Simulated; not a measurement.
in.yaml

```yaml
crystal:
  periodic: [false, false, false]
  atoms:
    - {symbol: Al, position_ang: [0.000000, 0.000000, 0.000000]}
    - {symbol: H, position_ang: [0.000000, 0.000000, 1.332000]}
basis:
  gaussian: {orbitals: cc-pVQZ}
magnetization: {spin_polarized: false}
correlation: {method: ccsd, electrons: outside_noble_gas}
output: {forces: true}
```

```sh
$ dft run in.yaml --threads 1 --pin off --events-out ev --progress --plain --max-ram 2393MiB
```

The program prints:

```
528 factors; integrals over basis functions are off by at most 7.8e-4 eV
mean field evaluation 1: about -6596.6730 eV, gradient 7.0e0 eV
mean field evaluation 2: about -6596.6733 eV, gradient 7.0e0 eV
mean field evaluation 4: about -6596.9302 eV, gradient 3.2e-1 eV
mean field evaluation 8: about -6596.9313 eV, gradient 2.7e-4 eV
mean field evaluation 16: about -6596.9313 eV, gradient 3.0e-6 eV
mean field -6596.93130812 eV, -242.4327540126 hartree, gradient 3.0e-6 eV, S^2 0.000000; 0 other end points of the search recorded, 0 dependent functions left out; unrestricted orbitals would lower it
5 core orbitals not correlated: weight in the atoms' cores, before any rotation towards them, 1.000 or more for the frozen orbitals, at most 0.000 for the correlated occupied ones
reference -6596.93130812 eV, -242.4327540126 hartree; 2, 2 occupied and 82, 82 virtual orbitals, 528 factors
second order -1.80528500 eV of doubles, -0.00000000 eV of singles
cycle   1  -2.10930029 eV  change   -3.0e-1 eV  update   6.2e-2
cycle   2  -2.30541724 eV  change   -2.0e-1 eV  update   3.1e-2
cycle   3  -2.31195205 eV  change   -6.5e-3 eV  update   8.3e-3
cycle   4  -2.31343259 eV  change   -1.5e-3 eV  update   2.8e-3
cycle   5  -2.31331571 eV  change    1.2e-4 eV  update   9.0e-4
cycle   6  -2.31325883 eV  change    5.7e-5 eV  update   2.9e-4
cycle   7  -2.31335053 eV  change   -9.2e-5 eV  update   9.3e-5
cycle   8  -2.31336916 eV  change   -1.9e-5 eV  update   2.4e-5
cycle   9  -2.31336228 eV  change    6.9e-6 eV  update   5.9e-6
cycle  10  -2.31336432 eV  change   -2.0e-6 eV  update   1.6e-6
the calculation of the forces begins
Total energy: -6599.24467244 eV, -242.5177685835 hartree
Atom 0 at     0.000000     0.000000     0.000000 Å, force    -0.000000    -0.000000    -6.577696 eV/Å
Atom 1 at     0.000000     0.000000     1.332000 Å, force     0.000000     0.000000     6.577696 eV/Å
Dipole moment:     0.000000    -0.000000     0.213880 e Å
```

Forces (eV/Å):
```
Al   0.000  0.000 -6.578
H    0.000  0.000  6.578
```

Ran on 1 thread of Arm Neoverse V2, shared host: 4 s wall, 0.27 GiB peak host memory.
